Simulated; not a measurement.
The same path of BClH2 + H (5 atoms, charge 0, multiplicity 2) was run twice with different band settings. Lost on the way: B1–H2. Made: H2–H5.

These are results of an electronic-structure code, UKS PBE0-D4/def2-SVP, not measurements.

Relaxed end points:

```xyz
5
Properties=species:S:1:pos:R:3
B -0.006 0.000 -0.325
H 0.015 0.000 0.877
H 0.985 0.000 -1.006
Cl -1.553 0.000 -1.118
H -0.020 0.000 3.887
```

```xyz
5
Properties=species:S:1:pos:R:3
B -0.074 0.000 -0.661
H 0.030 0.000 2.462
H 0.989 0.000 -1.232
Cl -1.585 0.000 -1.477
H 0.059 0.000 3.224
```

Common settings: movable images 5; climbing image yes; spring 5.0 eV/Å²; start path through a guess of the saddle point; force threshold 0.05 eV/Å; iteration limit 60; end points relaxed.

| run | optimiser |
| --- | --- |
| 1 | quadratic models (default) |
| 2 | lbfgs |

(1) What does each run give, and how far can it be trusted?

## Answers

(1) Run 1: converged after 7 iterations, highest image 0.358 eV above the first end. A vibrational analysis at the climbing image gives 2 clearly imaginary modes (787i, 384i cm⁻¹): a point of higher order. A lower path may pass nearby, or the ends, which weren't checked, may share the extra mode.
Run 2: converged after 13 iterations, highest image 0.359 eV above the first end. Another band between the same ends (5 images) ends at a top of the same energy, where a vibrational analysis finds 2 clearly imaginary modes.

Wall times: PBE0-D4/def2-SVP relaxation (2 runs, 5 atoms), 5.3 to 6 s each; PBE0-D4/def2-SVP vibrational analysis, 9 s; PBE0-D4/def2-SVP path search (2 runs, 5 atoms), 28 to 43 s each. They ran on one thread of Intel Xeon 6975P-C (Granite Rapids). The times give a sense of scale, and aren't a controlled comparison. The hosts were shared, so the times are rough. The program was a development build.
